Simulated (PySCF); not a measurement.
Q: What does the PBE0-D3(BJ)/def2-SVP structure of `C=NC(=C)[S-]` look like in three dimensions? (Charge -1.)

A: 
```
atom  x, y, z in Å
C1     1.671    0.210    0.375
N2     0.508    0.465   -0.062
C3    -0.460   -0.602   -0.096
C4    -1.661   -0.176   -0.585
S5    -0.083   -2.205    0.431
H6     1.937   -0.810    0.723
H7     2.419    1.021    0.405
H8    -1.775    0.869   -0.888
H9    -2.505   -0.864   -0.675
```

Any rigid rotation of these coordinates is as good. Atoms count from 1 in this order. C4 (carbon bonded to C and 2 H) is planar (angles 120.8°, 119.9° and 119.3°, sum 360.0°, 0.00 Å off the plane of its three neighbours). Of the pairs four or more bonds apart, S5···H6 is among the closest relative to their van der Waals radii: 2.47 Å, 82 % of the sum of Bondi's values. The 2 C–N bonds span 1.268 Å (C1=N2, drawn double) to 1.442 Å (N2–C3, drawn single), a spread of 0.174 Å. C3 (vinylic carbon bearing nitrogen) is planar (angles 126.2°, 122.2° and 111.6°, sum 360.0°, 0.00 Å off the plane of its three neighbours).

Bonds between heavy atoms (Å): C1=N2 1.268, N2–C3 1.442, C3=C4 1.365, C3–S5 1.729.

Method used: PySCF 2.14.0, PBE0-D3(BJ)/def2-SVP geometry optimisation, gas phase.

Point group: Cs (every atom within 0.08 Å of its image). Stationary, but not proved a minimum. The geometry's basis has no diffuse functions, a weakness for an anion. Torsions: C1–N2–C3–C4 180°.

One conformer stands for the species.

Cost: the PBE0-D3(BJ)/def2-SVP geometry optimisation behind this (9 atoms in its input) took 22 s of wall time on one thread (processor not recorded).
